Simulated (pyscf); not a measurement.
Single points on ωB97X-D3(BJ)/def2-SVP structures (PySCF, gas phase).

Estimate by transition-state theory (the high-pressure limit) the rate constant of F–W(F)(SH)–SH [singlet] → F–W(F)(=S)=S + H₂ (singlet surface; H–S, H–S broken, H–H formed) at 600 K, with ωB97M-D3(BJ)/def2-TZVP energies (ideal gas, 1 atm, RRHO with modes under 100 cm⁻¹ raised to 100, one conformer, R ln 2 for chiral ones without a mode under 150 cm⁻¹; no tunnelling).

The electronic barrier is 13.6 kcal/mol and the thermal terms add -1.0, so ΔG‡ = 12.6 kcal/mol. With k_BT/h = 1.25e+13 s⁻¹ and RT = 1.192 kcal/mol, k = 3.1e+08 s⁻¹; so small a molecule is far into fall-off at 1 atm, where the true rate is lower. Wigner's tunnelling factor for 1157i cm⁻¹ would be 1.32. A shift of 1 kcal/mol in the barrier changes k by a factor 2.3. The reactant is d² W(IV), whose triplet may lie lower and isn't considered here, so k holds only for molecules in the singlet state. One saddle was located; it need not be the lowest between these sides. Elements past Kr carry the def2 core potentials, without spin-orbit coupling.
